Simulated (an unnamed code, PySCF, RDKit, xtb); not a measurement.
# Which structure has the formula CHF2S−?, part 2 of 2

Only the formula CHF2S− is given (charge -1). Aim: find the structure of lowest free energy at 298.15 K, then its properties.

xtb, the unnamed code and PySCF; isolated molecules. Earlier steps stand in the parts before.

**12. Putting it together**

Energies in kcal/mol from c817a; G adds the thermal terms to the CCSD(T)/def2-SVPD + MP2/def2-TZVPPD - MP2/def2-SVPD energy. The columns left of the relaxed level are at the tight-binding geometries.

```
label            SMILES     spin  GFN2-xTB  HF/STO-3G  r2SCAN-D4/def2-SVPD  PBE0-D3(BJ)/def2-SVPD  HF/def2-SVPD  MP2/def2-SVPD  CCSD(T)/def2-SVPD + MP2/def2-TZVPPD - MP2/def2-SVPD     G  share at equilibrium     T1
c817a         FC(F)[S-]  singlet       0.0        0.0                  0.0                    0.0           0.0            0.0                                                  0.0   0.0               100.0 %  0.016
c202a  [F].[F][CH][S] ‡  singlet      24.8       91.7                 28.9                   31.8          48.1           29.2                                                 29.3  26.4               < 0.1 %  0.021
 c647         F[C-](F)S  singlet      36.2       22.6                 47.7                   48.3          52.6           51.3                                                 45.2  41.1               < 0.1 %  0.018
```

‡ marks the bonded skeleton alone, with all bonds drawn single: no Lewis structure was assigned that passes a check against the bond lengths.

Lowest found: c817a, `FC(F)[S-]`, a singlet of point group Cs. Bond lengths: C1–F2 1.402 Å, C1–F3 1.402 Å, C1–S4 1.744 Å, C1–H5 1.104 Å. Angles: F2–C1–F3 102.6°, F2–C1–S4 114.5°, F3–C1–S4 114.5°, F2–C1–H5 104.7°, F3–C1–H5 104.6°, S4–C1–H5 114.7°.

```xyz
5

C     0.5294   -0.3061    2.6928
F     0.9671    0.1842    3.9315
F     0.3554    0.8672    1.9446
S    -0.8831   -1.3246    2.7775
H     1.4197   -0.7880    2.2529
```

**13. Density, orbitals and dipole (PBE0/def2-TZVPD)**

input.yaml

```yaml
crystal:
  periodic: [false, false, false]
  atoms:
    - symbol: C
      position_ang: [0.529422, -0.306055, 2.692766]
    - symbol: F
      position_ang: [0.967052, 0.184179, 3.931516]
    - symbol: F
      position_ang: [0.355403, 0.867234, 1.944639]
    - symbol: S
      position_ang: [-0.883129, -1.324585, 2.777465]
    - symbol: H
      position_ang: [1.419695, -0.788037, 2.252939]
basis:
  gaussian:
    orbitals: def2-TZVPD
total_charge: -1
hamiltonian:
  xc: pbe0
output: {forces: true, orbitals: {seedname: orbitals}}
```

On the command line:

```bash
dft run input.yaml --threads 1 --pin off --max-ram 2610MiB --events-out events.jsonl --progress --plain --runs-dir runs
```

Output, shortened:

```text
Warning: RAYON_NUM_THREADS=1 ignored (pool sized by the plan → 1); use --threads N
Functional definition: PBE0
  name "PBE0"
[...]
934 factors; their error is unknown
[...]
mean field -17316.82390165 eV, -636.3815406210 hartree, gradient 4.8e-5 eV, S^2 0.000000; 0 other end points of the search recorded, 0 dependent functions left out
[...]
reference -17316.82394021 eV, -636.3815420377 hartree; 21, 21 occupied and 151, 151 virtual orbitals, 934 factors
Total energy: -17316.82394021 eV, -636.3815420377 hartree
Atom 0 at     0.529422    -0.306055     2.692766 Å, force     0.032848    -0.195801    -0.078811 eV/Å
Atom 1 at     0.967052     0.184179     3.931516 Å, force    -0.002590     0.002932    -0.013673 eV/Å
Atom 2 at     0.355403     0.867234     1.944639 Å, force     0.005316    -0.006873     0.012637 eV/Å
Atom 3 at    -0.883129    -1.324585     2.777465 Å, force     0.159806     0.105929    -0.012758 eV/Å
Atom 4 at     1.419695    -0.788037     2.252939 Å, force    -0.195380     0.093814     0.092605 eV/Å
Dipole moment:     0.593099     0.321413    -0.072024 e Å
```

Wall time 3 s (1 thread of Intel Xeon 6975P-C (Granite Rapids), shared host).

**14. Frequencies after a tight-binding relaxation (GFN2-xTB)**

start.xyz

```xyz
5
c817a
C      0.529422    -0.306055     2.692766
F      0.967052     0.184179     3.931516
F      0.355403     0.867234     1.944639
S     -0.883129    -1.324585     2.777465
H      1.419695    -0.788037     2.252939
```

On the command line:

```bash
xtb start.xyz --gfn 2 --ohess tight --chrg -1
```

Output, shortened:

```text
* xtb version 6.7.1
[...]
          :  # basis functions                  23          :
[...]
          :  # electrons                        26          :
[...]
          :  Hamiltonian                  GFN2-xTB          :
[...]
          :  net charge                         -1          :
          :  unpaired electrons                  0          :
[...]
   *** convergence criteria satisfied after 10 iterations ***
[...]
   *** GEOMETRY OPTIMIZATION CONVERGED AFTER 5 ITERATIONS ***
[...]
   *** convergence criteria satisfied after 3 iterations ***
[...]
         ::                     SUMMARY                     ::
         :::::::::::::::::::::::::::::::::::::::::::::::::::::
         :: total energy             -15.591680473903 Eh    ::
         :: gradient norm              0.000075933518 Eh/a0 ::
         :: HOMO-LUMO gap              4.774629704304 eV    ::
         ::.................................................::
         :: SCC energy               -15.632632881373 Eh    ::
         :: -> isotropic ES            0.153742041939 Eh    ::
         :: -> anisotropic ES         -0.005655884692 Eh    ::
         :: -> anisotropic XC         -0.003505296577 Eh    ::
         :: -> dispersion             -0.002365970356 Eh    ::
         :: repulsion energy           0.040952407470 Eh    ::
         :: add. restraining           0.000000000000 Eh    ::
         :: total charge              -1.000000000000 e     ::
         :::::::::::::::::::::::::::::::::::::::::::::::::::::
[...]
        13        2.0000           -0.1423109              -3.8725 (HOMO)
        14                          0.0331535               0.9022 (LUMO)
[...]
     #   Z          covCN         q      C6AA      α(0)
     1   6 C        3.460     0.382    16.783     6.172
     2   9 F        0.798    -0.291    12.222     4.130
     3   9 F        0.798    -0.291    12.222     4.130
     4  16 S        1.002    -0.782   176.025    22.440
     5   1 H        0.922    -0.017     3.372     2.872
[...]
          | TOTAL ENERGY              -15.591680473904 Eh   |
          | TOTAL ENTHALPY            -15.566545590109 Eh   |
          | TOTAL FREE ENERGY         -15.598853746952 Eh   |
          | GRADIENT NORM               0.000075956974 Eh/α |
[...]
```

**15. Electronic excitations (TD-CAM-B3LYP/def2-SVPD)**

An in-house driver calls PySCF's response routines at TD-CAM-B3LYP/def2-SVPD; it has no typed input.

Output:

```text
coarse grid: 5504 points
cycle   1  E = -636.1039236045  dE =  2.618e-01  |g| = 7.617e-01  |ddm| = 2.421e+00
cycle   2  E = -636.0608488720  dE =  4.307e-02  |g| = 9.732e-01  |ddm| = 1.586e+00
cycle   3  E = -636.2333843242  dE = -1.725e-01  |g| = 5.890e-02  |ddm| = 7.985e-01
cycle   4  E = -636.2342550156  dE = -8.707e-04  |g| = 2.518e-02  |ddm| = 1.173e-01
cycle   5  E = -636.2344183048  dE = -1.633e-04  |g| = 6.863e-03  |ddm| = 3.773e-02
cycle   6  E = -636.2344311694  dE = -1.286e-05  |g| = 2.425e-03  |ddm| = 1.032e-02
cycle   7  E = -636.2344331536  dE = -1.984e-06  |g| = 3.616e-04  |ddm| = 5.038e-03
final grid: 51536 points
cycle   8  E = -636.3017096063  dE = -1.007e-05  |g| = 4.205e-03  |ddm| = 1.618e-02
cycle   9  E = -636.3017079773  dE =  1.629e-06  |g| = 5.423e-03  |ddm| = 6.352e-03
cycle  10  E = -636.3017125672  dE = -4.590e-06  |g| = 1.162e-04  |ddm| = 3.191e-03
cycle  11  E = -636.3017125740  dE = -6.862e-09  |g| = 4.564e-05  |ddm| = 3.540e-04
cycle  12  E = -636.3017125747  dE = -6.410e-10  |g| = 2.686e-05  |ddm| = 1.035e-04
converged SCF energy = -636.3017125747

Static polarisability (au): isotropic 52.694, principal 49.139 49.977 58.966

Singlet excitations
state   eV       nm        f      main configurations
  1   4.8063    258.0   0.01387   H->L 0.89
  2   4.9440    250.8   0.00324   H-1->L 0.92
  3   5.0418    245.9   0.08244   H->L+1 0.89
  4   5.1810    239.3   0.08384   H-1->L+1 0.92
  5   5.6935    217.8   0.00218   H->L+3 0.94
  6   5.7300    216.4   0.02914   H->L+2 0.62, H-1->L+3 0.29
  7   5.8088    213.4   0.02932   H-1->L+2 0.91
  8   6.2759    197.6   0.06790   H-1->L+3 0.53, H->L+4 0.25, H->L+2 0.17

Triplet excitations (Tamm-Dancoff, eV): 4.6124 4.7824 4.8199
```

The roots found:

```
excited state  energy (eV)  strength
            1        4.806    0.0139
            2        4.944    0.0032
            3        5.042    0.0824
            4        5.181    0.0838
            5        5.694    0.0022
            6        5.730    0.0291
            7        5.809    0.0293
            8        6.276    0.0679
```

**16. NMR shieldings (GIAO PBE0/pcSseg-1)**

An in-house driver calls PySCF's response routines at GIAO PBE0/pcSseg-1; it has no typed input.

Output:

```text
coarse grid: 5504 points
cycle   1  E = -636.0694434843  dE =  3.030e-01  |g| = 7.414e-01  |ddm| = 1.940e+00
cycle   2  E = -635.9806905965  dE =  8.875e-02  |g| = 1.066e+00  |ddm| = 1.294e+00
cycle   3  E = -636.1756244257  dE = -1.949e-01  |g| = 8.841e-02  |ddm| = 7.154e-01
cycle   4  E = -636.1775353113  dE = -1.911e-03  |g| = 2.707e-02  |ddm| = 1.173e-01
cycle   5  E = -636.1776902146  dE = -1.549e-04  |g| = 4.583e-03  |ddm| = 2.538e-02
cycle   6  E = -636.1776930538  dE = -2.839e-06  |g| = 3.042e-03  |ddm| = 8.505e-03
final grid: 51536 points
cycle   7  E = -636.2172370391  dE = -1.879e-05  |g| = 8.316e-03  |ddm| = 1.725e-02
cycle   8  E = -636.2172208454  dE =  1.619e-05  |g| = 1.161e-02  |ddm| = 1.840e-02
cycle   9  E = -636.2172532158  dE = -3.237e-05  |g| = 6.673e-04  |ddm| = 1.130e-02
cycle  10  E = -636.2172533029  dE = -8.703e-08  |g| = 2.056e-04  |ddm| = 7.633e-04
cycle  11  E = -636.2172533093  dE = -6.448e-09  |g| = 8.132e-05  |ddm| = 1.854e-04
cycle  12  E = -636.2172533105  dE = -1.190e-09  |g| = 1.001e-05  |ddm| = 7.524e-05
cycle  13  E = -636.2172533105  dE = -2.103e-11  |g| = 1.756e-06  |ddm| = 1.344e-05
converged SCF energy = -636.2172533105

GIAO shielding tensors (ppm)
atom      isotropic    diamagn.    paramagn.     s11        s22        s33       span
  0 C       41.022     240.693    -199.671    -18.804     53.365     88.505    107.309
  1 F      241.563     470.819    -229.256    107.846    279.983    336.861    229.015
  2 F      241.537     481.186    -239.648    107.786    279.928    336.898    229.112
  3 S      565.727    1057.053    -491.326    359.752    469.018    868.411    508.659
  4 H       23.619      29.377      -5.758     19.914     21.135     29.807      9.893
```

Isotropic shieldings, averaged over atoms that the bond graph makes equivalent (absolute, not shifts):

```
 atoms  shielding (ppm)
    C1             41.0
F2, F3            241.6
    S4            565.7
    H5            23.62
```

**17. One electron fewer at the same geometry (PBE0/def2-TZVPD)**

input.yaml

```yaml
crystal:
  periodic: [false, false, false]
  atoms:
    - {symbol: C, position_ang: [0.529422, -0.306055, 2.692766]}
    - {symbol: F, position_ang: [0.967052, 0.184179, 3.931516]}
    - {symbol: F, position_ang: [0.355403, 0.867234, 1.944639]}
    - {symbol: S, position_ang: [-0.883129, -1.324585, 2.777465]}
    - {symbol: H, position_ang: [1.419695, -0.788037, 2.252939]}
basis:
  gaussian:
    orbitals: def2-TZVPD
hamiltonian:
  xc: {name: PBE0}
magnetization:
  spin_polarized: true
  initial_magnetization: 1
```

On the command line:

```bash
dft run input.yaml --threads 1 --pin off --max-ram 2610MiB --events-out events.jsonl --progress --plain --runs-dir runs
```

Output:

```text
Warning: RAYON_NUM_THREADS=1 ignored (pool sized by the plan → 1); use --threads N
[... 2 set-up lines as earlier in the session ...]
  parameter a = 0.25
  parameter kappa = 0.804
  parameter beta = 0.06672455060314922
  exchange = (1 - a)*pbe_x(kappa = kappa, mu = beta*pi^2/3) + a*exact_x
  correlation = pbe_c(beta = beta)
934 factors; their error is unknown
mean field evaluation 1: about -17312.1707 eV, gradient 2.3e1 eV
mean field evaluation 2: about -17310.7988 eV, gradient 3.2e1 eV
mean field evaluation 4: about -17313.7818 eV, gradient 1.5e0 eV
mean field evaluation 8: about -17313.8313 eV, gradient 2.8e-2 eV
mean field evaluation 16: about -17313.8313 eV, gradient 6.5e-5 eV
mean field evaluation 32: about -17313.8091 eV, gradient 1.5e0 eV
mean field -17313.83129485 eV, -636.2715643495 hartree, gradient 7.9e-6 eV, S^2 0.755599; 2 other end points of the search recorded, 0 dependent functions left out
reference -17313.83133851 eV, -636.2715659540 hartree; 21, 20 occupied and 151, 152 virtual orbitals, 934 factors
Total energy: -17313.83133851 eV, -636.2715659540 hartree
```

Wall time 12 s (1 thread of Intel Xeon 6975P-C (Granite Rapids), shared host); peak memory 0.57 GiB.

Difference from the parent: 2.99 eV.

**18. The triplet at the same geometry (PBE0/def2-TZVPD)**

input.yaml

```yaml
crystal:
  periodic: [false, false, false]
  atoms:
    - symbol: C
      position_ang: [0.529422, -0.306055, 2.692766]
    - symbol: F
      position_ang: [0.967052, 0.184179, 3.931516]
    - symbol: F
      position_ang: [0.355403, 0.867234, 1.944639]
    - symbol: S
      position_ang: [-0.883129, -1.324585, 2.777465]
    - symbol: H
      position_ang: [1.419695, -0.788037, 2.252939]
basis:
  gaussian:
    orbitals: def2-TZVPD
total_charge: -1
magnetization:
  spin_polarized: true
  initial_magnetization: 2
hamiltonian:
  xc: {name: PBE0}
```

On the command line:

```bash
dft run input.yaml --threads 1 --pin off --max-ram 2610MiB --events-out events.jsonl --progress --plain --runs-dir runs
```

Output, shortened:

```text
Warning: RAYON_NUM_THREADS=1 ignored (pool sized by the plan → 1); use --threads N
[... 2 set-up lines as earlier in the session ...]
[...]
934 factors; their error is unknown
[...]
a density is far from that of the atoms, so the factors are made again for it
1161 factors; integrals over basis functions are off by at most 6.1e-4 eV
mean field -17312.88396530 eV, -636.2367506307 hartree, gradient 1.0e-5 eV, S^2 2.005419; 0 other end points of the search recorded, 0 dependent functions left out
reference -17312.88400286 eV, -636.2367520110 hartree; 22, 20 occupied and 150, 152 virtual orbitals, 1161 factors
Total energy: -17312.88400286 eV, -636.2367520110 hartree
```

Run time: 33 s. Hardware: 1 thread of Intel Xeon 6975P-C (Granite Rapids), shared host; peak memory 0.57 GiB.

It lies 3.94 eV above the singlet.

**19. Stability of the closed-shell solution (PBE0/def2-SVP)**

input.py

```python
from pyscf import gto, dft

mol = gto.M(
    atom='''
C      0.529422    -0.306055     2.692766
F      0.967052     0.184179     3.931516
F      0.355403     0.867234     1.944639
S     -0.883129    -1.324585     2.777465
H      1.419695    -0.788037     2.252939
''',
    max_memory=1860,
    basis='def2-svp',
    charge=-1,
    verbose=3,
)

myscf = dft.RKS(mol, xc='pbe0')
myscf = myscf.density_fit(auxbasis='def2-universal-jkfit')
myscf.grids.level = 3
myscf.max_cycle = 100
myscf.kernel()
if not myscf.converged:
    myscf = myscf.newton().run(myscf.mo_coeff, myscf.mo_occ)

e_tot = myscf.e_tot
print('Final energy', e_tot)
mo_i, mo_e, stable_i, stable_e = myscf.stability(internal=True, external=True, return_status=True)
print('stable: internal', stable_i, 'external', stable_e)
```

On the command line:

```bash
OMP_NUM_THREADS=1 python input.py
```

Output:

```text
converged SCF energy = -635.929092912007
Final energy -635.9290929120073
<class 'pyscf.df.df_jk.DFRKS'> wavefunction is stable in the internal stability analysis
<class 'pyscf.df.df_jk.DFRKS'> wavefunction is stable in the real -> complex stability analysis
<class 'pyscf.df.df_jk.DFRKS'> wavefunction is stable in the RHF/RKS -> UHF/UKS stability analysis
stable: internal True external True
```

**20. Results**

The summary covers parts 1 to 2.

```
                                                               quantity                                                                   value
                                                 lowest structure found                                                  FC(F)[S-], singlet, Cs
                                                          next finalist                    [F].[F][CH][S] ‡, singlet, 26.4 kcal/mol higher in G
                              share at equilibrium, among the finalists                                                                 100.0 %
                                                                 funnel  18 starts, 8 minima at GFN2-xTB, 8 screening runs, 3 relaxed, 3 ranked
       harmonic wavenumbers, lowest and highest (PBE0-D3(BJ)/def2-SVPD)                                                       353 and 3045 cm⁻¹
                                    rotational constants, same geometry                                             0.3374, 0.1567, 0.1134 cm⁻¹
                                          HOMO energy (PBE0/def2-TZVPD)                                                                -0.83 eV
                                          LUMO energy (PBE0/def2-TZVPD)                                                                 4.07 eV
HOMO–LUMO gap (to an unbound level, set by the basis) (PBE0/def2-TZVPD)                                                                 4.90 eV
                             lowest excitation (TD-CAM-B3LYP/def2-SVPD)                                                     4.81 eV (f = 0.014)
                           strongest of the states computed, same level                                                     5.18 eV (f = 0.084)
                    lowest triplet excitation, same level, Tamm-Dancoff                                                                 4.61 eV
                                             vertical detachment energy                                                                 2.99 eV
                                          vertical triplet less singlet                                                                +3.94 eV
```

What this shows: `FC(F)[S-]` comes out lowest. The margin of 26.4 kcal/mol over the next finalist is beyond the usual error of the last level; it says nothing of structures that weren't ranked. GFN2-xTB, HF/STO-3G, r2SCAN-D4/def2-SVPD, PBE0-D3(BJ)/def2-SVPD, HF/def2-SVPD and MP2/def2-SVPD already put its bonding pattern lowest among the structures in one piece. A large T1 diagnostic among the finalists warns that one reference determinant may not suffice. It concerns: the finalist [F].[F][CH][S] ‡ (singlet). In an anion, excitations above the detachment energy lie in the continuum and hang on the basis, so they needn't be bound states. The search is not exhaustive (a finite list of starts, one conformer a finalist), so a lower isomer can't be ruled out.

‡ marks the bonded skeleton alone, with all bonds drawn single: no Lewis structure was assigned that passes a check against the bond lengths.
